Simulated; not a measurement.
Reaction (substitution at a C–C bond): `CCCCNC` + H–F → `CCF` + ethylmethylamine

Program: an electronic-structure code. Geometries: PBE0-D4/def2-TZVP. ΔE: electronic, gas phase. CCSD(T)/CBS is the MP2 limit (def2-TZVPP, def2-QZVPP) plus CCSD(T) − MP2 in def2-TZVPP, frozen cores. This one scheme is used for every species. DFT in def2-TZVPP. One conformer a species, not always the lowest.

```csv
level,ΔE (kcal/mol)
PBE-D4,6.7
HF/CBS(def2),1.2
```

Task: What does CCSD(T)/CBS give? (Estimate.)

Result: Computed: +9.7 kcal/mol. The listed levels differ from it by -3.0, -8.5 kcal/mol.

Largest T1 diagnostic among the species: 0.010.

The D4 term adds +3.3 kcal/mol with B3LYP and +1.9 kcal/mol with PBE0; it sums over pairs of atoms, weighted by their polarisabilities, and B3LYP, whose exchange is more repulsive, gets the larger term. In def2-TZVPP, CCSD(T) changes the Hartree–Fock value by +7.9 kcal/mol (the triples alone add +0.8 kcal/mol) and MP2 changes it by +10.3 kcal/mol.

B3LYP here is the variant with VWN-RPA as its local correlation; programs differ in this.

CCSD(T)/CBS has its own doubt, a few kJ/mol and more with outer-core shells, so smaller differences from it don't rank the levels.

Wall-clock times of runs on species here (2 to 13 atoms): CCSD(T)/def2-QZVPP single point, 0.75 s on 2 threads; PBE0-D4/def2-TZVP vibrational analysis (3 runs), 1.2 s to 2 min each on 2 to 4 threads. The processor wasn't recorded. The program was a development build.
